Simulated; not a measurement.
Geometry (Å), basis aug-cc-pV(D+d)Z:
```xyz
3

P      0.00056     0.07657     0.08927
H      1.02684    -0.58961    -0.66289
H     -1.03527    -0.55899    -0.67617
```

Output of a run of the program:

```
Functional definition: HF
integrals: 0.02 GiB planned
491 factors; integrals over basis functions are off by at most 1.2e-3 eV
mean field: 0.08 GiB planned
mean field evaluation 1: about -9302.3975 eV, gradient 1.0e1 eV
mean field evaluation 2: about -9302.3977 eV, gradient 1.0e1 eV
mean field evaluation 4: about -9303.0176 eV, gradient 1.2e0 eV
mean field evaluation 8: about -9303.0316 eV, gradient 7.9e-4 eV
mean field evaluation 16: about -9303.0316 eV, gradient 1.2e-6 eV
mean field -9303.03156890 eV, -341.8801043358 hartree, gradient 1.2e-6 eV, S^2 0.000000; 0 other end points of the search recorded, 0 dependent functions left out
5 core orbitals not correlated
reference -9303.03156890 eV, -341.8801043358 hartree; 4, 4 occupied and 41, 41 virtual orbitals, 491 factors
densities: 0.09 GiB planned
second order -4.08292501 eV of doubles, -0.00000000 eV of singles
coupled cluster: 0.08 GiB planned
cycle   1  -4.57396928 eV  change   -4.9e-1 eV  update   5.8e-2
cycle   2  -4.74261164 eV  change   -1.7e-1 eV  update   2.0e-2
cycle   3  -4.75705366 eV  change   -1.4e-2 eV  update   5.7e-3
cycle   4  -4.75630891 eV  change    7.4e-4 eV  update   1.8e-3
cycle   5  -4.75565392 eV  change    6.5e-4 eV  update   5.5e-4
cycle   6  -4.75552302 eV  change    1.3e-4 eV  update   1.8e-4
cycle   7  -4.75553483 eV  change   -1.2e-5 eV  update   6.1e-5
cycle   8  -4.75554413 eV  change   -9.3e-6 eV  update   2.3e-5
cycle   9  -4.75553794 eV  change    6.2e-6 eV  update   7.6e-6
cycle  10  -4.75553772 eV  change    2.2e-7 eV  update   2.2e-6
perturbative correction -0.17355206 eV, -0.0063779206 hartree
the calculation of the forces begins
Total energy: -9307.96065868 eV, -342.0612450441 hartree
Atom 0 at     0.000562     0.076574     0.089270 Å, force     0.000983     0.133999     0.156217 eV/Å
Atom 1 at     1.026837    -0.589608    -0.662888 Å, force     0.134630    -0.069005    -0.077239 eV/Å
Atom 2 at    -1.035267    -0.558995    -0.676165 Å, force    -0.135613    -0.064994    -0.078979 eV/Å
Dipole moment:    -0.000453    -0.061725    -0.071960 e Å
```

Problem. Write an input that produces this run.

Solution. One answer among several that fit: 
```yaml
crystal:
  periodic: [false, false, false]
  atoms:
    - {symbol: P, position_ang: [0.00056199, 0.07657355, 0.08927023]}
    - {symbol: H, position_ang: [1.02683735, -0.58960829, -0.66288796]}
    - {symbol: H, position_ang: [-1.03526727, -0.55899489, -0.67616545]}
basis:
  gaussian:
    orbitals: aug-cc-pV_D+d_Z.json
total_charge: -1
magnetization: {spin_polarized: false}
correlation: {method: ccsd_t, electrons: outside_noble_gas}
output: {forces: true}
``` A basis named .json is the Basis Set Exchange file of that set.

Keys are those of the program.
